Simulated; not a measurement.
**A basis-limit estimate, worked out**

The pair of H2S (SMILES S, atoms 1–3) and CH2F2 (SMILES FCF, atoms 4–8), both closed shells, in one local arrangement (a lower one may exist), relaxed at PBE0-D4/def2-TZVP:

S1  (-0.356, -0.186, -2.395)
H2  (-0.087, 1.001, -1.830)
H3  (0.711, -0.756, -1.814)
F4  (0.999, -0.742, 0.935)
C5  (-0.119, -0.041, 1.239)
F6  (0.091, 1.256, 0.913)
H7  (-0.946, -0.424, 0.636)
H8  (-0.292, -0.108, 2.316)
(Å)

Both fragments are computed in the basis of the whole pair.

Basis: def2-TZVPPD and def2-QZVPPD; cores frozen in the correlated methods.

Energies in eV:

| quantity | pair | first fragment | second fragment |
| --- | --- | --- | --- |
| Hartree–Fock, triple zeta (X = 3) | -17326.00038 | -10849.41104 | -6476.57437 |
| Hartree–Fock, quadruple zeta (X = 4) | -17326.56318 | -10849.71059 | -6476.83807 |
| MP2 correlation, X = 3 | -23.66564 | -5.24831 | -18.34301 |
| MP2 correlation, X = 4 | -25.61283 | -5.65415 | -19.87683 |
| CCSD(T) correlation, X = 3 | -25.43805 | -6.13329 | -19.23214 |

**Question.** Work out the interaction energy at the basis limit: extrapolate Hartree–Fock as E(X) = E∞ + A exp(−7.88 √X) and the MP2 correlation as E(X) = E∞ + B X^−2.97 (the exponents that Neese and Valeev fitted for def2-TZVPP and QZVPP, reused here for the diffuse sets), then add CCSD(T) − MP2 in triple zeta.

**Answer.** Each step is linear, so take the differences first (pair − first fragment − second fragment): Hartree–Fock -0.01497 (X = 3) and -0.01452 (X = 4); MP2 correlation -0.07432 and -0.08185; CCSD(T) correlation -0.07262.
Two points give E∞ = E(4) + w [E(4) − E(3)], with w = 1/(exp(7.88 (2 − √3)) − 1) = 0.1377 for Hartree–Fock and w = 1/((4/3)^2.97 − 1) = 0.7407 for the correlation.
Hartree–Fock: -0.01452 + 0.1377 × 0.00045 = -0.0145 eV.
MP2 correlation: -0.08185 + 0.7407 × (-0.00753) = -0.0874 eV.
CCSD(T) − MP2: -0.07262 − (-0.07432) = 0.0017 eV.
Sum: -0.0145 + (-0.0874) + 0.0017 = -0.1002 eV, or -2.31 kcal/mol. Plain CCSD(T) in triple zeta gives -0.0876 eV, so the larger basis shifts the result by -0.0126 eV.

T1 diagnostic: at most 0.012.

For scale, one of the runs: CCSD(T)/def2-TZVPPD, 236 basis functions, launched by `dft run in.yaml --threads 4 --pin off --events-out ev --progress --plain --max-ram 9574MiB`. The run took 45 s on 4 CPU threads of an INTEL XEON PLATINUM 8581C (shared host), with 4.5 GiB of host memory at its peak.

Hardware used for the timed run behind this: 4 threads of Intel Xeon Platinum 8581C. The machine was shared, and the program was a development build.
